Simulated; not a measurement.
System: CHO$_{2}$, charge 0, doublet. CHO2 (SMILES O=C[O], doublet).
B3LYP-D3(BJ)/def2-TZVP minimum from the program:
```
C
O 1 1.2209
O 1 1.2209 2 144.74
H 1 1.1636 2 107.63 3 180.00
```
Charge 0, spin multiplicity 2.

Total energies in cc-pVTZ, 17 correlated electrons, 3 frozen orbitals. Open shells are spin-unrestricted; no spin-orbit coupling. Cores are frozen in correlated methods. No relativity. The UHF reference of CHO2 ([O]C=O, doublet) is spin-contaminated (<S^2> up to 0.04 over the pure value in the sets run). The determinant of CHO2 ([O]C=O, doublet) is a saddle point of the SCF energy; a lower one exists, which strains HF and MP2.

```json
[
 {"method": "HF", "program": "unnamed code", "energy (Eh)": "-188.15519", "minus CCSDT(Q) (mEh)": "658.55"},
 {"method": "MP2", "program": "unnamed code", "energy (Eh)": "-188.78298", "minus CCSDT(Q) (mEh)": "30.76"},
 {"method": "CCSD", "program": "unnamed code", "energy (Eh)": "-188.77793", "minus CCSDT(Q) (mEh)": "35.81"},
 {"method": "CCSD(T)", "program": "unnamed code", "energy (Eh)": "-188.81015", "minus CCSDT(Q) (mEh)": "3.59"},
 {"method": "CCSDT(Q)", "program": "unnamed code", "energy (Eh)": "-188.81374", "minus CCSDT(Q) (mEh)": "0.00"}
]
```
